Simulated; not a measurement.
Loss of CH4: C3H5F2 → C2HF2 + CH4

Species: C3H5F2 `C[C](F)CF`, doublet; C2HF2 `F/[C]=C\F`, doublet; CH4 `C`, singlet. This is a balance of energies; it says nothing on the path, which may need atoms to shift.

Shapes, held fixed at every level: PBE0-D4/def2-TZVP. Flexible molecules stand in one conformer, not always the lowest. Programs: an electronic-structure code. The zero-point and thermal change to 298 K, harmonic and unscaled (PBE0-D4/def2-TZVP), is -10.9 kJ/mol.

```json
{"level": "HF/def2-SVP", "kind": "Hartree–Fock", "ΔH(298 K) (kJ/mol)": "+169.6", "core time (sum over the molecules)": "–"}
{"level": "SPW92/def2-TZVPP", "kind": "LDA", "ΔH(298 K) (kJ/mol)": "+217.8", "core time (sum over the molecules)": "8.9 s"}
{"level": "r2SCAN-D4/def2-TZVPP", "kind": "meta-GGA", "ΔH(298 K) (kJ/mol)": "+186.9", "core time (sum over the molecules)": "30 s"}
{"level": "B3LYP-D4/def2-TZVPP", "kind": "global hybrid", "ΔH(298 K) (kJ/mol)": "+178.4", "core time (sum over the molecules)": "29 s"}
{"level": "PBE0-D4/def2-TZVPP", "kind": "global hybrid", "ΔH(298 K) (kJ/mol)": "+196.0", "core time (sum over the molecules)": "20 s"}
{"level": "wB97M-V/def2-TZVPP", "kind": "range-separated hybrid", "ΔH(298 K) (kJ/mol)": "+190.3", "core time (sum over the molecules)": "60 s"}
{"level": "wB97X-V/def2-TZVPP", "kind": "range-separated hybrid", "ΔH(298 K) (kJ/mol)": "+198.0", "core time (sum over the molecules)": "50 s"}
{"level": "B2PLYP/def2-TZVPP", "kind": "double hybrid", "ΔH(298 K) (kJ/mol)": "+177.7", "core time (sum over the molecules)": "31 s"}
```

B2PLYP/def2-TZVPP gives ΔH(298 K) = +177.7 kJ/mol; the levels span +169.6 to +217.8. The median of the levels is +188.6. No measured value is set beside it here. Spin contamination: C2HF2 (⟨S²⟩ up to 0.94). Open shells run unrestricted. Core time is wall time times threads, on shared x86 and Arm servers, and rough.

Time and hardware: 27 timed runs behind this (inputs of 5 to 10 atoms) took 0.2 s to 2.3 min of wall time each (median 3.7 s), on 2 to 4 threads (processor not recorded). Of these: PBE0-D4/def2-TZVPP single point (3 runs), 0.25 to 3.7 s each; r2SCAN-D4/def2-TZVPP single point (3 runs), 0.6 to 4.9 s each; wB97X-V/def2-TZVPP single point (3 runs), 0.75 to 8.5 s each; PBE0-D4/def2-TZVP vibrational analysis (3 runs), 1.7 s to 2.3 min each. Each time covers all that its run computed. The program was a development build.
